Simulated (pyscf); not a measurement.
H₂N–NH₂ (SMILES NN) + H₂ (SMILES [H][H]) → NH₃ (SMILES N) + NH₃ (SMILES N), a four-centre exchange (singlet surface; N–N, H–H broken, H–N, H–N formed). PySCF, gas phase, ωB97X-D3(BJ)/def2-SVP geometries. Energies in kcal/mol from the separated reactants.

Small-basis levels: PySCF, no dispersion term, spherical d functions. AM1 to PM7: differences of heats of formation from MOPAC, which are fitted to 298 K values and so differ in kind from electronic energies by zero-point and thermal terms. GFN2-xTB: tblite. Cost: rough CPU time at the saddle relative to B3LYP/6-31G*, from one job on a shared machine.

```
level                   barrier  reaction energy        cost
----------------------  -------  ---------------  ----------
HF/STO-3G                 200.2            -31.4        0.07
MP2/6-31G*                113.0            -42.1         0.1
BP86/6-31G*                83.7            -38.7           1
PBE/6-31G*                 83.7            -38.5           1
B3LYP/3-21G                86.0            -36.5         0.7
B3LYP/LANL2DZ              92.3            -42.2         0.8
B3LYP/6-31G*               94.5            -40.3           1
B3LYP/6-311+G**            92.8            -47.0           2
GFN2-xTB                      …            -32.7           –
AM1                       151.0            -27.6           –
PM3                       130.6            -16.9           –
PM7                           …             +6.3           –
ωB97M-D3(BJ)/def2-TZVP        …            -46.3           –
```

What belongs in the gaps?


- GFN2-xTB, barrier: 89.2
- PM7, barrier: 159.3
- ωB97M-D3(BJ)/def2-TZVP, barrier: 100.0

Against the last row the barrier runs from -16.4 (PBE/6-31G*) to +100.1 kcal/mol (HF/STO-3G). ωB97M-D3(BJ)/def2-TZVP has limits of its own. From the product side, NH₂• + H• lies, by one bond made or cut, 32.0 kcal/mol under this saddle at ωB97M-D3(BJ)/def2-TZVP. The same reactants have a lower saddle, for a hydrogen exchange that only gives back H₂N–NH₂ + H₂ (barrier +58.6 kcal/mol at ωB97M-D3(BJ)/def2-TZVP, against +100.0 kcal/mol here). This is the saddle that the search found; another between the same sides may lie lower. One closed-shell reference is unstable to symmetry breaking; treat the single-reference values with care.
